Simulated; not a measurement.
# O₂ (triplet): trial inputs and their diagnosis at distance O1–O2 = 1.098 Å

3 inputs are run for O₂ (triplet) as typed; the log has to tell whether the result can be used and what must change.

The runs use an electronic-structure code, Gaussian basis; the settings change from run to run.

24 further runs of the same task are left out: 4 for a known fault of the program, 18 that didn't finish, 2 set aside as unsound or not needed.

**1. What is computed**

The geometry derives from a PBE0/def2-TZVP stationary point (not a proven minimum). One bond is set to the value named and the two fragments are kept rigid.

2 atoms, charge 0, spin multiplicity 3.

Atoms are counted from 1 here; the program's logs count them from 0.

Bond lengths: O1–O2 1.098 Å.

Geometry (Å):

```
O     0.0000    0.0000    0.0000
O     0.0000    0.0000    1.0980
```

**2. Attempt 1**

Contents of in.yaml:

```yaml
crystal:
  periodic: [false, false, false]
  atoms:
    - {symbol: O, position_ang: [0.000000, 0.000000, 0.000000]}
    - {symbol: O, position_ang: [0.000000, 0.000000, 1.098000]}
basis:
  gaussian: {orbitals: 6-31G}
magnetization: {spin_polarized: false, initial_magnetization: 2}
correlation: {method: fic_mrcisd_q, electrons: outside_noble_gas, active_space: {window: {electrons: 4, orbitals: 4}, states: [{multiplicity: 3, weights: [1, 1]}], root: 2}}
scf: {lower_state_search: full}
```

Command:

```bash
$ dft run in.yaml --threads 1 --pin off --events-out ev --progress --plain --max-ram 2393MiB
```

Output:

```text
Error: the active space averages no state 2, counted from zero
```

It took 0.03 s on 1 thread of Arm Neoverse V1, shared host.

**Diagnosis.** The run was refused. The root asked for lies beyond the states averaged. Fix: average more states or name a lower root.

**3. Attempt 2**

Contents of in.yaml:

```yaml
crystal:
  periodic: [false, false, false]
  atoms:
    - {symbol: O, position_ang: [0.000000, 0.000000, 0.000000]}
    - {symbol: O, position_ang: [0.000000, 0.000000, 1.098000]}
basis:
  gaussian: {orbitals: aug-cc-pVDZ, fitting: {mean_field: def2-universal-jkfit}}
correlation: {active_space: {window: {electrons: 4, orbitals: 4}}}
scf: {lower_state_search: off}
magnetization: {spin_polarized: true, initial_magnetization: 2}
```

Same command.

Output:

```text
Error: invalid value for `correlation.active_space`: it starts from restricted Hartree–Fock orbitals; set hamiltonian.xc: hf without magnetization.spin_polarized
```

Wall time 0.03 s (1 thread of Arm Neoverse V1, shared host).

What is wrong: The run was refused. An active space is asked on unrestricted orbitals. Cure: drop spin_polarized: true.

**4. Attempt 3**

Contents of in.yaml:

```yaml
crystal:
  periodic: [false, false, false]
  atoms:
    - {symbol: O, position_ang: [0.000000, 0.000000, 0.000000]}
    - {symbol: O, position_ang: [0.000000, 0.000000, 1.098000]}
basis:
  gaussian: {orbitals: cc-pVDZ}
magnetization: {spin_polarized: false, initial_magnetization: 2}
correlation: {method: sc_nevpt2, electrons: outside_noble_gas}
output: {forces: true}
```

Launched as before.

Output:

```text
Error: this correlation method needs an active space: name one as the reference
```

Wall time 0.03 s (1 thread of Arm Neoverse V1, shared host).

Diagnosis: The run was refused. This method needs an active space and has none. To mend it, add an active_space block.

**5. How the runs ended**

| attempt | level | ended | cause | time |
| --- | --- | --- | --- | --- |
| 1 | MRCISD+Q(4,4)/6-31G | refused | the root asked for lies beyond the states averaged | 0.03 s |
| 2 | CASSCF(4,4)/aug-cc-pVDZ | refused | an active space is asked on unrestricted orbitals | 0.03 s |
| 3 | 'sc_nevpt2'/cc-pVDZ | refused | this method needs an active space and has none | 0.03 s |

3 refused.
